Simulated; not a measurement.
System: cubic perovskite KNbO3 (cubic high-temperature phase). Method: PBEsol (PAW).

Run with plane-wave cutoff 520 eV, 6×6×6 k mesh, no spin polarisation, scalar-relativistic PAW data made under PBE.

Computed at the level's own relaxed cell.

Hill averages of the elastic tensor: K = 190.3 GPa, G = 119.7 GPa. Volume 12.671 Å³/atom, mean atomic mass 36.001 u.

Task: Work out the density, the sound velocities of a polycrystal and the elastic Debye temperature at this level.

Result: ρ = 1.66054 × 36.001/12.671 = 4.718 g/cm³. v_l = √[(K + 4G/3)/ρ] = 8.612 km/s and v_t = √(G/ρ) = 5.037 km/s. The mean follows from 3/v_m³ = 1/v_l³ + 2/v_t³: v_m = 5.586 km/s. Θ_D = (ħ/k_B) v_m (6π²/V)^(1/3) = 76.38 K Å s/km × 5.586 × 1.6719 Å⁻¹ = 713 K, counting all atoms of the cell.

Note: the relaxation could not lower the start's symmetry, so the cell can be a saddle point above a distorted one.
